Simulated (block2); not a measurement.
# COF2 (carbonyl fluoride) at DMRG/ANO-RCC-MB, part 2 of 2

block2 0.5.4. The steps go on from the part before.

## 3. The triplet: the energy at DMRG/ANO-RCC-MB

Input file make_fcidump.py:

```python
from pyscf import ao2mo, cc, dft, gto, mcscf, mp, scf
from pyscf.tools import fcidump

mol = gto.M(atom="""
O
C 1 1.16875
F 2 1.309074 1 126.07761
F 2 1.30907 1 126.07782 3 -179.99993
""", basis="ano-rcc-mb", charge=0, spin=2, verbose=3)
print("nao                      = %d" % (mol.nao))
mf = scf.ROHF(mol)
mf.conv_tol = 1e-10
mf.max_cycle = 200
mf.kernel()
if not mf.converged:
    mf = mf.newton().run(mf.mo_coeff, mf.mo_occ)
print(f"reference energy         = {mf.e_tot:.10f}")
# MP2, CCSD and CCSD(T) with the same frozen core
ref = scf.UHF(mol).run(mf.make_rdm1(), conv_tol=1e-10)
pt = mp.MP2(ref, frozen=4).run()
mycc = cc.CCSD(ref, frozen=4)
mycc.max_cycle = 150
mycc.kernel()
print(f"MP2 total energy         = {pt.e_tot:.10f}")
if mycc.converged:
    print(f"E(CCSD)                  = {mycc.e_tot:.10f}")
    print("CCSD(T) total energy     = %.10f" % (mycc.e_tot + mycc.ccsd_t()))
# a few density functionals on the same geometry and basis
ks = dft.UKS(mol, xc="tpss").set(conv_tol=1e-9, verbose=3).run(mf.make_rdm1())
if ks.converged:
    print(f"E(TPSS)                  = {ks.e_tot:.8f}")
ks = dft.UKS(mol, xc="hse06").set(conv_tol=1e-9, verbose=3).run(mf.make_rdm1())
if ks.converged:
    print("E(HSE06)                 = %.8f" % (ks.e_tot))
ks = dft.UKS(mol, xc="pbe").set(conv_tol=1e-9, verbose=3).run(mf.make_rdm1())
if ks.converged:
    print(f"E(PBE)                   = {ks.e_tot:.8f}")
ks = dft.UKS(mol, xc="r2scan").set(conv_tol=1e-9, verbose=3).run(mf.make_rdm1())
if ks.converged:
    print("E(r2SCAN)                = %.8f" % (ks.e_tot))
ks = dft.UKS(mol, xc="pbe0").set(conv_tol=1e-9, verbose=3).run(mf.make_rdm1())
if ks.converged:
    print(f"E(PBE0)                  = {ks.e_tot:.8f}")
# write the integrals of the correlated orbitals
cas = mcscf.CASCI(mf, 16, 24)
h1, ecore = cas.get_h1eff()
fcidump.from_integrals("FCIDUMP", h1, cas.get_h2eff(), 16, 24, nuc=ecore, ms=2)
# exact diagonalisation in the same space
ci = mcscf.CASCI(mf, 16, (13, 11))
ci.fix_spin_(ss=2)
ci.fcisolver.conv_tol = 1e-10
ci.fcisolver.max_cycle = 200
ci.kernel()
print(f"FCI energy               = {ci.e_tot:.10f}")
```

Input file input.conf:

```
sym c1
orbitals FCIDUMP
nelec 24
spin 2
irrep 1
occ 2 2 2 2 2 2 2 2 2 2 2 1 1 0 0 0
cbias 0.3
schedule
0 25 1E-07 1E-03
3 50 1E-07 1E-04
7 100 1E-07 1E-04
10 200 1E-07 1E-05
13 200 1E-08 0.0
end
maxiter 19
sweep_tol 1E-06
gaopt default
mem 1g
num_thrds 1
prefix ./tmp
outputlevel 2
onepdm
```

Started as:

```console
python make_fcidump.py && block2main input.conf
```

Output:

```text
$ python make_fcidump.py
nao                      = 20
converged SCF energy = -311.139283227984
reference energy         = -311.1392832280
converged SCF energy = -311.141338017546  <S^2> = 2.00445  2S+1 = 3.0029652
E(UMP2) = -311.215177867782  E_corr = -0.0738398502357638
E(SCS-UMP2) = -311.217768944446  E_corr = -0.076430926899922
E(UCCSD) = -311.2385715160099  E_corr = -0.09723349846390118
MP2 total energy         = -311.2151778678
E(CCSD)                  = -311.2385715160
UCCSD(T) correction = -0.00291795380993429
CCSD(T) total energy     = -311.2414894698

WARN: HOMO -0.186946560785834 >= LUMO -0.365908539741238

WARN: HOMO -0.114765115503714 >= LUMO -0.296346846906988

WARN: HOMO -0.163323360346498 >= LUMO -0.374575825739416

WARN: HOMO -0.172734762275338 >= LUMO -0.367430076423699

WARN: HOMO -0.171830917380485 >= LUMO -0.369837575753722

WARN: HOMO -0.171899669333816 >= LUMO -0.36987158610048

WARN: HOMO -0.171899810197179 >= LUMO -0.369889130589418

WARN: HOMO -0.171894437307757 >= LUMO -0.369886175939881

WARN: HOMO -0.171894325316281 >= LUMO -0.369886033807076

WARN: HOMO -0.171895178784687 >= LUMO -0.36988703543913

converged SCF energy = -312.589967476365  <S^2> = 2.0023844  2S+1 = 3.0015892
E(TPSS)                  = -312.58996748

WARN: HOMO -0.231283676053848 >= LUMO -0.337093902221145

WARN: HOMO -0.206298538684854 >= LUMO -0.32864581075023

WARN: HOMO -0.219403997125885 >= LUMO -0.340865804967742

WARN: HOMO -0.219793166790671 >= LUMO -0.338866882982729

WARN: HOMO -0.219591055592521 >= LUMO -0.339742666423696

WARN: HOMO -0.219533277327501 >= LUMO -0.339702836653256

WARN: HOMO -0.219541297996067 >= LUMO -0.339703531876898

WARN: HOMO -0.219541480444105 >= LUMO -0.339702132666866

converged SCF energy = -312.270863939126  <S^2> = 2.002533  2S+1 = 3.0016882
E(HSE06)                 = -312.27086394

WARN: HOMO -0.178102061389802 >= LUMO -0.366238767947031

WARN: HOMO -0.0476448374549715 >= LUMO -0.240437774698707

WARN: HOMO -0.138575992145232 >= LUMO -0.373728176042602

WARN: HOMO -0.162912908261935 >= LUMO -0.369807027243738

WARN: HOMO -0.160676420902929 >= LUMO -0.375478673269484

WARN: HOMO -0.160858476553024 >= LUMO -0.375998232604573

WARN: HOMO -0.160838824108924 >= LUMO -0.375984050734131

WARN: HOMO -0.160833781290795 >= LUMO -0.375976354155374

WARN: HOMO -0.160832970379928 >= LUMO -0.375974984570474

WARN: HOMO -0.160833599704814 >= LUMO -0.375975672128766

WARN: HOMO -0.16083344059671 >= LUMO -0.375975553323573

converged SCF energy = -312.258303711557  <S^2> = 2.0016406  2S+1 = 3.0010935
E(PBE)                   = -312.25830371

WARN: HOMO -0.195185797604368 >= LUMO -0.36110522097616

WARN: HOMO -0.157476198324867 >= LUMO -0.332621492278975

WARN: HOMO -0.180481639064488 >= LUMO -0.367839519730456

WARN: HOMO -0.183243063208425 >= LUMO -0.363426525831001

WARN: HOMO -0.183079754569955 >= LUMO -0.363827362490869

WARN: HOMO -0.183047601448394 >= LUMO -0.363744402587847

WARN: HOMO -0.183050263122745 >= LUMO -0.363755540751028

WARN: HOMO -0.183047255586006 >= LUMO -0.363755668076354

WARN: HOMO -0.183047513871285 >= LUMO -0.363756091102921

converged SCF energy = -312.419488900672  <S^2> = 2.003135  2S+1 = 3.0020893
E(r2SCAN)                = -312.41948890

WARN: HOMO -0.245851487281373 >= LUMO -0.323390858316015

WARN: HOMO -0.222235203851908 >= LUMO -0.31618303939522

WARN: HOMO -0.233973016690382 >= LUMO -0.325741991380306

WARN: HOMO -0.234132670953873 >= LUMO -0.32408828028314

WARN: HOMO -0.233854276511895 >= LUMO -0.325321207426306

WARN: HOMO -0.233795190985593 >= LUMO -0.325277428126249

WARN: HOMO -0.233814070054477 >= LUMO -0.325281238655849

WARN: HOMO -0.233813839524324 >= LUMO -0.325280451810975

WARN: HOMO -0.233813548291051 >= LUMO -0.325280398725359

converged SCF energy = -312.241668972682  <S^2> = 2.0025098  2S+1 = 3.0016727
E(PBE0)                  = -312.24166897
CASCI E = -311.242363239516  E(CI) = -134.721385226451  S^2 = 2.0000000
FCI energy               = -311.2423632395

$ block2main input.conf

********************************** INPUT START **********************************
sym                                                             c1
orbitals                                                   FCIDUMP
nelec                                                           24
spin                                                             2
irrep                                                            1
occ                                2 2 2 2 2 2 2 2 2 2 2 1 1 0 0 0
cbias                                                          0.3
maxiter                                                         19
sweep_tol                                                    1E-06
gaopt                                                      default
mem                                                             1g
num_thrds                                                        1
prefix                                                       ./tmp
outputlevel                                                      2
onepdm
schedule                  Sweep   0-   2 : Mmps =    25 Noise =     0.001 DavTol =     1e-07
                          Sweep   3-   6 : Mmps =    50 Noise =    0.0001 DavTol =     1e-07
                          Sweep   7-   9 : Mmps =   100 Noise =    0.0001 DavTol =     1e-07
                          Sweep  10-  12 : Mmps =   200 Noise =     1e-05 DavTol =     1e-07
                          Sweep  13-  18 : Mmps =   200 Noise =         0 DavTol =     1e-08
********************************** INPUT END   **********************************

[... 11 lines left out ...]
integral sym error =            0
[... 41 lines left out ...]
 --> Site =    7-   8 .. Mmps =   25 Ndav =   9 E =   -310.7317771537 Error = 3.05e-05 FLOPS = 1.50e+08 Tdav = 0.02 T = 0.06
[... 16 lines left out ...]
 <-- Site =   14-  15 .. Mmps =    3 Ndav =   1 E =   -310.7482794437 Error = 0.00e+00 FLOPS = 1.67e+08 Tdav = 0.00 T = 0.00
[... 7 lines left out ...]
 <-- Site =    6-   7 .. Mmps =   25 Ndav =   9 E =   -311.1840208325 Error = 1.68e-04 FLOPS = 1.27e+09 Tdav = 0.03 T = 0.05
[... 16 lines left out ...]
 --> Site =    1-   2 .. Mmps =    9 Ndav =   3 E =   -311.2229383101 Error = 0.00e+00 FLOPS = 4.42e+08 Tdav = 0.00 T = 0.01
[... 7 lines left out ...]
 --> Site =    9-  10 .. Mmps =   25 Ndav =   5 E =   -311.2281402293 Error = 5.52e-05 FLOPS = 1.31e+09 Tdav = 0.01 T = 0.03
[... 16 lines left out ...]
 <-- Site =   12-  13 .. Mmps =   20 Ndav =   3 E =   -311.2307366761 Error = 0.00e+00 FLOPS = 3.10e+08 Tdav = 0.00 T = 0.01
[... 7 lines left out ...]
 <-- Site =    4-   5 .. Mmps =   50 Ndav =   7 E =   -311.2355311533 Error = 6.56e-05 FLOPS = 2.22e+09 Tdav = 0.08 T = 0.12
[... 16 lines left out ...]
 --> Site =    3-   4 .. Mmps =   50 Ndav =   5 E =   -311.2374122916 Error = 2.05e-05 FLOPS = 2.42e+09 Tdav = 0.05 T = 0.08
[... 7 lines left out ...]
 --> Site =   11-  12 .. Mmps =   50 Ndav =   5 E =   -311.2391787222 Error = 2.35e-08 FLOPS = 1.39e+09 Tdav = 0.01 T = 0.03
[... 16 lines left out ...]
 <-- Site =   10-  11 .. Mmps =   50 Ndav =   2 E =   -311.2391796555 Error = 2.10e-08 FLOPS = 1.86e+09 Tdav = 0.01 T = 0.03
[... 7 lines left out ...]
 <-- Site =    2-   3 .. Mmps =   50 Ndav =   3 E =   -311.2392828019 Error = 1.05e-05 FLOPS = 1.35e+09 Tdav = 0.01 T = 0.03
[... 16 lines left out ...]
 --> Site =    5-   6 .. Mmps =   50 Ndav =   5 E =   -311.2395440879 Error = 5.36e-05 FLOPS = 2.47e+09 Tdav = 0.06 T = 0.10
[... 7 lines left out ...]
 --> Site =   13-  14 .. Mmps =   50 Ndav =   1 E =   -311.2393918390 Error = 3.19e-09 FLOPS = 5.00e+08 Tdav = 0.00 T = 0.01
[... 16 lines left out ...]
 <-- Site =    8-   9 .. Mmps =  100 Ndav =   4 E =   -311.2394374485 Error = 1.67e-07 FLOPS = 2.71e+09 Tdav = 0.08 T = 0.16
[... 7 lines left out ...]
 <-- Site =    0-   1 .. Mmps =   19 Ndav =   1 E =   -311.2406419388 Error = 2.76e-15 FLOPS = 7.71e+08 Tdav = 0.00 T = 0.01
[... 16 lines left out ...]
 --> Site =    7-   8 .. Mmps =  100 Ndav =   5 E =   -311.2413885740 Error = 9.24e-06 FLOPS = 3.55e+09 Tdav = 0.64 T = 0.80
[... 16 lines left out ...]
 <-- Site =   14-  15 .. Mmps =    3 Ndav =   1 E =   -311.2414457058 Error = 0.00e+00 FLOPS = 7.81e+08 Tdav = 0.00 T = 0.00
[... 7 lines left out ...]
 <-- Site =    6-   7 .. Mmps =  100 Ndav =   5 E =   -311.2415423526 Error = 1.62e-05 FLOPS = 3.54e+09 Tdav = 0.54 T = 0.73
[... 16 lines left out ...]
 --> Site =    1-   2 .. Mmps =   10 Ndav =   1 E =   -311.2415517057 Error = 0.00e+00 FLOPS = 1.14e+09 Tdav = 0.00 T = 0.01
[... 7 lines left out ...]
 --> Site =    9-  10 .. Mmps =  200 Ndav =   4 E =   -311.2422543348 Error = 2.14e-08 FLOPS = 3.64e+09 Tdav = 0.80 T = 1.19
[... 16 lines left out ...]
 <-- Site =   12-  13 .. Mmps =   34 Ndav =   1 E =   -311.2422562048 Error = 0.00e+00 FLOPS = 1.90e+09 Tdav = 0.01 T = 0.05
[... 7 lines left out ...]
 <-- Site =    4-   5 .. Mmps =  200 Ndav =   4 E =   -311.2422939336 Error = 7.67e-06 FLOPS = 3.85e+09 Tdav = 1.53 T = 2.03
[... 16 lines left out ...]
 --> Site =    3-   4 .. Mmps =  125 Ndav =   2 E =   -311.2422614389 Error = 0.00e+00 FLOPS = 3.08e+09 Tdav = 0.19 T = 0.26
[... 7 lines left out ...]
 --> Site =   11-  12 .. Mmps =  200 Ndav =   1 E =   -311.2422797448 Error = 7.50e-11 FLOPS = 2.49e+09 Tdav = 0.04 T = 0.19
[... 16 lines left out ...]
 <-- Site =   10-  11 .. Mmps =  106 Ndav =   2 E =   -311.2422797614 Error = 4.37e-14 FLOPS = 3.09e+09 Tdav = 0.14 T = 0.21
[... 7 lines left out ...]
 <-- Site =    2-   3 .. Mmps =   63 Ndav =   2 E =   -311.2422671650 Error = 1.84e-17 FLOPS = 2.17e+09 Tdav = 0.04 T = 0.11
[... 16 lines left out ...]
 --> Site =    5-   6 .. Mmps =  200 Ndav =   6 E =   -311.2423182828 Error = 6.21e-06 FLOPS = 4.02e+09 Tdav = 4.01 T = 4.18
[... 7 lines left out ...]
 --> Site =   13-  14 .. Mmps =   16 Ndav =   1 E =   -311.2422864143 Error = 1.15e-16 FLOPS = 8.93e+08 Tdav = 0.00 T = 0.01
[... 16 lines left out ...]
 <-- Site =    8-   9 .. Mmps =  200 Ndav =   3 E =   -311.2422867390 Error = 5.90e-09 FLOPS = 3.87e+09 Tdav = 1.10 T = 1.31
[... 2 lines left out ...]
 <-- Site =    5-   6 .. Mmps =  200 Ndav =   5 E =   -311.2423187248 Error = 7.20e-06 FLOPS = 4.04e+09 Tdav = 3.31 T = 3.52
 <-- Site =    4-   5 .. Mmps =  200 Ndav =   4 E =   -311.2422993527 Error = 7.14e-06 FLOPS = 3.94e+09 Tdav = 1.49 T = 1.64
 <-- Site =    3-   4 .. Mmps =  200 Ndav =   3 E =   -311.2422678856 Error = 6.53e-08 FLOPS = 3.14e+09 Tdav = 0.28 T = 0.39
 <-- Site =    2-   3 .. Mmps =   63 Ndav =   2 E =   -311.2422675132 Error = 2.02e-17 FLOPS = 2.23e+09 Tdav = 0.04 T = 0.11
 <-- Site =    1-   2 .. Mmps =   16 Ndav =   1 E =   -311.2422675132 Error = 6.22e-17 FLOPS = 9.49e+08 Tdav = 0.00 T = 0.02
 <-- Site =    0-   1 .. Mmps =    4 Ndav =   1 E =   -311.2422675132 Error = 1.14e-17 FLOPS = 1.04e+08 Tdav = 0.00 T = 0.01
[... 8 lines left out ...]
Final canonical form =  CRRRRRRRRRRRRRRR 0
DMRG Energy = -311.242318724754114
npdm string = ['(C+D)0']

Build NPDM MPO | Nsites =    16 | Nmaxops =  2 | SymbolFree = T | Cutoff = 0.00e+00
 Site =     0 /    16 .. L =        4 R =        1 M =            0 Tmid = 0.000 T = 0.000
 Site =     1 /    16 .. L =        4 R =       31 M =           31 Tmid = 0.000 T = 0.000
 Site =     2 /    16 .. L =        4 R =       29 M =           29 Tmid = 0.000 T = 0.000
 Site =     3 /    16 .. L =        4 R =       27 M =           27 Tmid = 0.000 T = 0.000
 Site =     4 /    16 .. L =        4 R =       25 M =           25 Tmid = 0.000 T = 0.000
 Site =     5 /    16 .. L =        4 R =       23 M =           23 Tmid = 0.000 T = 0.000
 Site =     6 /    16 .. L =        4 R =       21 M =           21 Tmid = 0.000 T = 0.000
 Site =     7 /    16 .. L =        4 R =       19 M =           19 Tmid = 0.000 T = 0.000
 Site =     8 /    16 .. L =        4 R =       17 M =           17 Tmid = 0.000 T = 0.000
 Site =     9 /    16 .. L =        4 R =       15 M =           15 Tmid = 0.000 T = 0.000
 Site =    10 /    16 .. L =        4 R =       13 M =           13 Tmid = 0.000 T = 0.000
 Site =    11 /    16 .. L =        4 R =       11 M =           11 Tmid = 0.000 T = 0.000
 Site =    12 /    16 .. L =        4 R =        9 M =            9 Tmid = 0.000 T = 0.000
 Site =    13 /    16 .. L =        4 R =        7 M =            7 Tmid = 0.000 T = 0.000
 Site =    14 /    16 .. L =        4 R =        5 M =            5 Tmid = 0.000 T = 0.000
 Site =    15 /    16 .. L =        1 R =        4 M =            4 Tmid = 0.000 T = 0.000
Ttotal =      0.000

Environment initialization | Nsites =    16 | Center =     0
 INIT-R <-- Site =   13 ..  Bmem =    80 B Rmem =    80 B T = 0.00
 INIT-R <-- Site =   12 ..  Bmem =    80 B Rmem =   800 B T = 0.00
 INIT-R <-- Site =   11 ..  Bmem =   800 B Rmem = 11.1 KB T = 0.00
 INIT-R <-- Site =   10 ..  Bmem = 11.1 KB Rmem = 11.9 KB T = 0.00
 INIT-R <-- Site =    9 ..  Bmem = 11.9 KB Rmem =  173 KB T = 0.00
 INIT-R <-- Site =    8 ..  Bmem =  173 KB Rmem =  630 KB T = 0.01
 INIT-R <-- Site =    7 ..  Bmem =  630 KB Rmem =  916 KB T = 0.01
 INIT-R <-- Site =    6 ..  Bmem =  916 KB Rmem = 1.01 MB T = 0.02
 INIT-R <-- Site =    5 ..  Bmem = 1.01 MB Rmem = 1.10 MB T = 0.02
 INIT-R <-- Site =    4 ..  Bmem = 1.10 MB Rmem = 1.17 MB T = 0.02
 INIT-R <-- Site =    3 ..  Bmem = 1.17 MB Rmem = 1.23 MB T = 0.02
 INIT-R <-- Site =    2 ..  Bmem = 1.23 MB Rmem = 1.07 MB T = 0.02
 INIT-R <-- Site =    1 ..  Bmem = 1.07 MB Rmem =  124 KB T = 0.01
 INIT-R <-- Site =    0 ..  Bmem =  124 KB Rmem = 10.8 KB T = 0.00
Time init sweep =        0.130 | MaxBmem = 1.17 MB | MaxRmem = 1.23 MB
 | Tread = 0.000 | Twrite = 0.012 | Tfpread = 0.000 | Tfpwrite = 0.010 | data = 7.42 MB | cpsd = 4.99 MB | Tasync = 0.000

Expectation | Direction =  forward | BRA bond dimension =  200 | KET bond dimension =  200
 --> Site =    0-   1 .. Nterms =           31 Error =  0.000000000000/ 0.000000000000 FLOPS = 4.25e+07 Tmult = 0.00 T = 0.00
 --> Site =    1-   2 .. Nterms =           29 Error =  0.000000000000/ 0.000000000000 FLOPS = 6.19e+08 Tmult = 0.00 T = 0.00
 --> Site =    2-   3 .. Nterms =           27 Error =  0.000000000000/ 0.000000000000 FLOPS = 2.01e+09 Tmult = 0.00 T = 0.01
 --> Site =    3-   4 .. Nterms =           25 Error =  0.000000000000/ 0.000000000000 FLOPS = 3.00e+09 Tmult = 0.00 T = 0.01
 --> Site =    4-   5 .. Nterms =           23 Error =  0.000000585435/ 0.000000000000 FLOPS = 3.83e+09 Tmult = 0.01 T = 0.02
 --> Site =    5-   6 .. Nterms =           21 Error =  0.000003639828/ 0.000000000000 FLOPS = 3.97e+09 Tmult = 0.01 T = 0.03
 --> Site =    6-   7 .. Nterms =           19 Error =  0.000002495649/ 0.000000000000 FLOPS = 3.93e+09 Tmult = 0.01 T = 0.03
 --> Site =    7-   8 .. Nterms =           17 Error =  0.000000913411/ 0.000000000000 FLOPS = 3.86e+09 Tmult = 0.01 T = 0.03
 --> Site =    8-   9 .. Nterms =           15 Error =  0.000000090992/ 0.000000000000 FLOPS = 3.65e+09 Tmult = 0.01 T = 0.03
 --> Site =    9-  10 .. Nterms =           13 Error =  0.000000000521/ 0.000000000000 FLOPS = 3.34e+09 Tmult = 0.00 T = 0.02
 --> Site =   10-  11 .. Nterms =           11 Error =  0.000000000000/ 0.000000000000 FLOPS = 3.04e+09 Tmult = 0.00 T = 0.02
 --> Site =   11-  12 .. Nterms =            9 Error =  0.000000000000/ 0.000000000000 FLOPS = 2.77e+09 Tmult = 0.00 T = 0.02
 --> Site =   12-  13 .. Nterms =            7 Error =  0.000000000000/ 0.000000000000 FLOPS = 1.41e+09 Tmult = 0.00 T = 0.01
 --> Site =   13-  14 .. Nterms =            5 Error =  0.000000000000/ 0.000000000000 FLOPS = 7.43e+08 Tmult = 0.00 T = 0.01
 --> Site =   14-  15 .. Nterms =            4 Error =  0.000000000000/ 0.000000000000 FLOPS = 3.03e+08 Tmult = 0.00 T = 0.01
Time elapsed =      0.255
Time sweep =        0.255 | 228 MFLOP/SWP
 | Dmem = 1.67 MB (26%) | Imem = 18.0 KB (93%) | Hmem = 16.4 MB | Wmem = 451 KB | MaxBmem = 201 KB | MaxRmem = 202 KB
 | Tread = 0.011 | Twrite = 0.005 | Tfpread = 0.010 | Tfpwrite = 0.003 | data = 1.70 MB | cpsd = 1.08 MB | Tasync = 0.000
 | Trot = 0.021 | Tctr = 0.000 | Tint = 0.000 | Tmid = 0.000 | Tdctr = 0.000 | Tdiag = 0.004 | Tinfo = 0.005
 | Teff = 0.056 | Texpt = 0.067 | Tblk = 0.217 | Tmve = 0.037

NPDM Sorting | Nsites =    16 | Nmaxops =  2 | DotSite = 2 | SymbolFree = T | Compressed = T | LowMem = F | Mem = 2.00 KB
 Site =     0 ..  T = 0.000
 Site =     1 ..  T = 0.000
 Site =     2 ..  T = 0.000
 Site =     3 ..  T = 0.000
 Site =     4 ..  T = 0.000
 Site =     5 ..  T = 0.000
 Site =     6 ..  T = 0.000
 Site =     7 ..  T = 0.000
 Site =     8 ..  T = 0.000
 Site =     9 ..  T = 0.000
 Site =    10 ..  T = 0.000
 Site =    11 ..  T = 0.000
 Site =    12 ..  T = 0.000
 Site =    13 ..  T = 0.000
 Site =    14 ..  T = 0.000
Ttotal =      0.001

DMRG OCC =   1.995 1.995 1.993 1.984 1.993 1.992 1.970 1.995 1.985 1.991 1.988 1.013 1.018 0.041 0.029 0.017
```

It took 6 min on 1 thread of Arm Neoverse V1, shared host; peak memory 0.67 GiB.

## 4. What came out

This closing draws on all 2 parts.

At DMRG/ANO-RCC-MB, 4 core orbitals frozen:

```
                                              quantity          value
                  run 1, DMRG/ANO-RCC-MB: total energy  -311.46592 Eh
run 1, DMRG/ANO-RCC-MB: T1 diagnostic of the CCSD step          0.013
                                 triplet: total energy  -311.24232 Eh
      vertical energy of the triplet above the singlet       6.085 eV
```

**Reading.** At this shape the triplet lies 6.08 eV (140 kcal/mol) above the singlet. In a minimal basis such a difference can be off by several eV, whatever the method. The basis (run 1, DMRG/ANO-RCC-MB) was made for a relativistic Hamiltonian, but the run is non-relativistic. The basis (triplet) was made for a relativistic Hamiltonian, but the run is non-relativistic.
